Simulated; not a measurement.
## H2PSi: structure from calculated spectroscopic constants

These gas-phase data were calculated for one isomer of H2PSi at PBE0-D3(BJ)/def2-SVP (harmonic, unscaled wavenumbers; equilibrium rotational constants with average atomic masses):

* rotational constants: 164.1, 7.203, 6.9 GHz
* all wavenumbers above 1500 cm⁻¹: 2246, 2228
* dipole moment: 1.66 D (PBE0/def2-TZVPD)

Candidates:

(1) `[SiH2]=[P]`, a doublet
(2) `[H]/[Si]=P/[H]`, a doublet

Which candidate do the data belong to?

Candidate (1). No mode falls between 2250 and 2520 cm⁻¹, where the P–H stretch of (2) would stand.

The same quantities for all candidates:

|  | rotational constants (GHz) | wavenumbers above 1500 cm⁻¹ | dipole (D) | E above the lowest, PBE0-D3(BJ)/def2-SVP (kcal/mol) |
| --- | --- | --- | --- | --- |
| (1) | 164.1, 7.203, 6.9 | 2246, 2228 | 1.66 | 0.0 |
| (2) | 140.2, 7.426, 7.052 | 2395, 2144 | 1.27 | 3.9 |

Harmonic stretches to hydrogen usually lie a few per cent above observed fundamentals. Each candidate is one conformer. Open shells are spin-unrestricted. Programs: an electronic-structure code.

Run times: 6 timed runs behind this (inputs of 4 atoms) needed 11 to 55 s of wall time each (median 29 s), on one thread of Intel Xeon at 2.5 GHz (Skylake/Cascade Lake). The hosts were shared, and the program was a development build.
